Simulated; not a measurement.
# CH6B2: structure from calculated spectroscopic constants

These gas-phase data were calculated for one isomer of CH6B2 at PBE0-D3(BJ)/def2-SVP (harmonic, unscaled wavenumbers; equilibrium rotational constants with average atomic masses):

| Item | Value |
| --- | --- |
| rotational constants | 40.7, 7.206, 6.719 GHz |
| all wavenumbers above 1500 cm⁻¹ | 3166, 3117, 3034, 2631, 2557, 2523 |
| dipole moment | 0.74 D (PBE0/def2-TZVPD) |

Candidates:

(1) `BBC`, a singlet
(2) `BCB`, a singlet

Assign the data to one candidate and say why.

Candidate (1). 3 modes lie between 2350 and 2900 cm⁻¹, one for each B–H bond, while (2) has 4.

The same quantities for all candidates:

|  | rotational constants (GHz) | wavenumbers above 1500 cm⁻¹ | dipole (D) | E above the lowest, PBE0-D3(BJ)/def2-SVP (kcal/mol) |
| --- | --- | --- | --- | --- |
| (1) | 40.7, 7.206, 6.719 | 3166, 3117, 3034, 2631, 2557, 2523 | 0.74 | 4.9 |
| (2) | 29.79, 9.76, 8.538 | 3173, 3011, 2667, 2662, 2578, 2565 | 0.81 | 0.0 |

Each candidate is one conformer. Programs: an electronic-structure code.

Time and hardware: 7 timed runs behind this (inputs of 9 atoms) took 9.9 s to 3.4 min of wall time each (median 29 s), on one thread of Intel Xeon at 2.5 GHz (Skylake/Cascade Lake). The hosts were shared with other jobs. The program was a development build.
